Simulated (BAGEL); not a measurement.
# C4H4F+ (SMILES FC[c+]1cc1) at RI-MP2/def2-SVP (density fitting with qzvpp-jkfit)

What is the energy change on altering one bond length of C4H4F+ at RI-MP2/def2-SVP (density fitting with qzvpp-jkfit)? 

Program for the calculation: BAGEL 1.2.2.

6 further runs of the same task are left out: 6 that didn't finish. Runs told in other sessions of the task aren't counted.

**1. Starting point**

C4H4F+: 9 atoms, total charge +1, spin state singlet. As SMILES, `FC[c+]1cc1`. The shape is that of a GFN2-xTB optimisation. This is one conformer, not always the lowest.

Bond lengths: F1–C2 1.350 Å, C2–C3 1.438 Å, C3–C4 1.392 Å, C3–C5 1.396 Å, C4–C5 1.364 Å, C2–H6 1.106 Å, C2–H7 1.106 Å, C4–H8 1.071 Å, C5–H9 1.071 Å. Some angles: F1–C2–C3 111.8°, C2–C3–C4 152.5°, C2–C3–C5 148.9°, C4–C3–C5 58.6°, C3–C4–C5 60.9°, C3–C5–C4 60.6°, F1–C2–H6 108.4°, F1–C2–H7 108.4°, C3–C2–H6 110.5°, C3–C2–H7 110.5°.

**2. A single-point energy at RI-MP2/def2-SVP (density fitting with qzvpp-jkfit)**

Contents of input.json:

```json
{ "bagel" : [

{
  "title" : "molecule",
  "basis" : "svp",
  "df_basis" : "qzvpp-jkfit",
  "angstrom" : true,
  "geometry" : [
    { "atom" : "F", "xyz" : [    0.171670,    2.069350,   -0.675800 ] },
    { "atom" : "C", "xyz" : [    0.566300,    0.794510,   -0.882190 ] },
    { "atom" : "C", "xyz" : [   -0.031910,   -0.110430,    0.062150 ] },
    { "atom" : "C", "xyz" : [   -0.233110,   -1.378260,    0.600920 ] },
    { "atom" : "C", "xyz" : [   -0.876400,   -0.311270,    1.155860 ] },
    { "atom" : "H", "xyz" : [    1.669520,    0.754920,   -0.811570 ] },
    { "atom" : "H", "xyz" : [    0.298440,    0.508720,   -1.916950 ] },
    { "atom" : "H", "xyz" : [   -0.023350,   -2.427940,    0.579900 ] },
    { "atom" : "H", "xyz" : [   -1.541150,    0.100410,    1.887700 ] }
  ]
},
{
  "title" : "hf",
  "charge" : 1
},
{
  "title" : "mp2",
  "charge" : 1,
  "ncore" : 5
}

]}
```

Run with:

```
$ BAGEL_NUM_THREADS=1 BAGEL input.json > input.out
```

Output:

```text
* using 1 threads per process

  ===============================================================
  ===============================================================

  *** Geometry ***

  { "atom" : "F", "xyz" : [      0.324409,      3.910505,     -1.277077 ] },
  { "atom" : "C", "xyz" : [      1.070152,      1.501406,     -1.667097 ] },
  { "atom" : "C", "xyz" : [     -0.060301,     -0.208682,      0.117446 ] },
  { "atom" : "C", "xyz" : [     -0.440514,     -2.604534,      1.135574 ] },
  { "atom" : "C", "xyz" : [     -1.656156,     -0.588215,      2.184259 ] },
  { "atom" : "H", "xyz" : [      3.154936,      1.426592,     -1.533645 ] },
  { "atom" : "H", "xyz" : [      0.563970,      0.961341,     -3.622510 ] },
  { "atom" : "H", "xyz" : [     -0.044125,     -4.588142,      1.095852 ] },
  { "atom" : "H", "xyz" : [     -2.912351,      0.189747,      3.567236 ] },

  Number of auxiliary basis functions:      449

  Since a DF basis is specified, we compute 2- and 3-index integrals:
    o Being stored without compression. Storage requirement is 0.029 GB

  Number of basis functions:       90
  Number of electrons      :       37

    * METHOD: MOLECULE                             0.34

  *** RHF ***

  === Nuclear Repulsion ===
   152.4636670660

      * DIIS with orbital gradients will be used.

  === RHF iteration (svp) ===
      0       -252.55765588          0.01357715           0.08
      1       -252.66627329          0.00697442           0.08
      2       -252.69251084          0.00176455           0.08
      3       -252.69479088          0.00026384           0.08
      4       -252.69483595          0.00009864           0.08
      5       -252.69484466          0.00002926           0.08
      6       -252.69484574          0.00000843           0.08
      7       -252.69484585          0.00000337           0.08
      8       -252.69484586          0.00000144           0.08
      9       -252.69484587          0.00000069           0.08
     10       -252.69484587          0.00000019           0.08
     11       -252.69484587          0.00000008           0.08
     12       -252.69484587          0.00000002           0.08
     13       -252.69484587          0.00000001           0.08
    * SCF iteration converged.

    * Permanent dipole moment:
           (    0.229490,     2.144404,    -0.764830) a.u.

    * METHOD: HF                                   1.29

  *** RHF ***

  === Nuclear Repulsion ===
   152.4636670660

      * DIIS with orbital gradients will be used.

  === RHF iteration (svp) ===
      0       -252.69484587          0.00000000           0.07
    * SCF iteration converged.

    * Permanent dipole moment:
           (    0.229490,     2.144404,    -0.764830) a.u.

  === DF-MP2 calculation ===

    * freezing 5 orbitals
    * 3-index integral transformation done
    * assembly done

      MP2 correlation energy:   -0.6683608356      0.07

      MP2 total energy:       -253.3632067018

    * METHOD: MP2                                  0.24

  ===============================================================
```

Wall time 2 s (1 thread of Arm Neoverse N1, shared host); peak memory 0.12 GiB.

**3. The distorted shape**

Contents of input.json:

```json
{ "bagel": [

{
  "title": "molecule",
  "basis": "svp",
  "df_basis": "qzvpp-jkfit",
  "angstrom": true,
  "geometry": [
    { "atom": "F", "xyz": [    0.053282,    2.451798,   -0.613884 ] },
    { "atom": "C", "xyz": [    0.566300,    0.794510,   -0.882190 ] },
    { "atom": "C", "xyz": [   -0.031910,   -0.110430,    0.062150 ] },
    { "atom": "C", "xyz": [   -0.233110,   -1.378260,    0.600920 ] },
    { "atom": "C", "xyz": [   -0.876400,   -0.311270,    1.155860 ] },
    { "atom": "H", "xyz": [    1.669520,    0.754920,   -0.811570 ] },
    { "atom": "H", "xyz": [    0.298440,    0.508720,   -1.916950 ] },
    { "atom": "H", "xyz": [   -0.023350,   -2.427940,    0.579900 ] },
    { "atom": "H", "xyz": [   -1.541150,    0.100410,    1.887700 ] }
  ]
},
{
  "title": "hf",
  "charge": 1
},
{
  "title": "mp2",
  "charge": 1,
  "ncore": 5
}

]}
```

Run with:

```
$ BAGEL_NUM_THREADS=1 BAGEL input.json > input.out
```

Output:

```text
* using 1 threads per process

  ===============================================================
  ===============================================================

  *** Geometry ***

  { "atom" : "F", "xyz" : [      0.100688,      4.633227,     -1.160073 ] },
  { "atom" : "C", "xyz" : [      1.070152,      1.501406,     -1.667097 ] },
  { "atom" : "C", "xyz" : [     -0.060301,     -0.208682,      0.117446 ] },
  { "atom" : "C", "xyz" : [     -0.440514,     -2.604534,      1.135574 ] },
  { "atom" : "C", "xyz" : [     -1.656156,     -0.588215,      2.184259 ] },
  { "atom" : "H", "xyz" : [      3.154936,      1.426592,     -1.533645 ] },
  { "atom" : "H", "xyz" : [      0.563970,      0.961341,     -3.622510 ] },
  { "atom" : "H", "xyz" : [     -0.044125,     -4.588142,      1.095852 ] },
  { "atom" : "H", "xyz" : [     -2.912351,      0.189747,      3.567236 ] },

  Number of auxiliary basis functions:      449

  Since a DF basis is specified, we compute 2- and 3-index integrals:
    o Being stored without compression. Storage requirement is 0.029 GB

  Number of basis functions:       90
  Number of electrons      :       37

    * METHOD: MOLECULE                             0.34

  *** RHF ***

  === Nuclear Repulsion ===
   143.9207686627

      * DIIS with orbital gradients will be used.

  === RHF iteration (svp) ===
      0       -252.39313856          0.01674251           0.08
      1       -252.51509191          0.01276594           0.08
      2       -252.61329731          0.00224790           0.08
      3       -252.61766218          0.00052670           0.08
      4       -252.61787352          0.00018347           0.08
      5       -252.61791750          0.00006489           0.08
      6       -252.61792430          0.00002599           0.08
      7       -252.61792524          0.00000716           0.08
      8       -252.61792532          0.00000182           0.08
      9       -252.61792532          0.00000084           0.08
     10       -252.61792532          0.00000028           0.08
     11       -252.61792532          0.00000011           0.08
     12       -252.61792532          0.00000005           0.08
     13       -252.61792532          0.00000002           0.08
     14       -252.61792532          0.00000001           0.08
    * SCF iteration converged.

    * Permanent dipole moment:
           (    0.070893,     2.906670,    -0.737686) a.u.

    * METHOD: HF                                   1.39

  *** RHF ***

  === Nuclear Repulsion ===
   143.9207686627

      * DIIS with orbital gradients will be used.

  === RHF iteration (svp) ===
      0       -252.61792532          0.00000001           0.08
    * SCF iteration converged.

    * Permanent dipole moment:
           (    0.070893,     2.906670,    -0.737686) a.u.

  === DF-MP2 calculation ===

    * freezing 5 orbitals
    * 3-index integral transformation done
    * assembly done

      MP2 correlation energy:   -0.6853267458      0.07

      MP2 total energy:       -253.3032520703

    * METHOD: MP2                                  0.25

  ===============================================================
```

It took 2.1 s on 1 thread of Arm Neoverse N1, shared host; peak memory 0.12 GiB.

**4. Outcome**

Level: RI-MP2/def2-SVP (density fitting with qzvpp-jkfit), 5 core orbitals frozen.

| quantity | value |
| --- | --- |
| first shape: total energy | -253.36321 Eh |
| first shape: correlation energy (5 core orbitals frozen) | -668.4 mEh |
| distorted shape: total energy | -253.30325 Eh |
| distorted shape: correlation energy (5 core orbitals frozen) | -685.3 mEh |
| energy change with the F1–C2 bond stretched from 1.350 to 1.755 Å | 1.631 eV |

In words: With the F1–C2 bond stretched from 1.350 to 1.755 Å the energy rises by 1.63 eV (157 kJ/mol). The first shape isn't relaxed at this level, so the change isn't measured from a minimum.
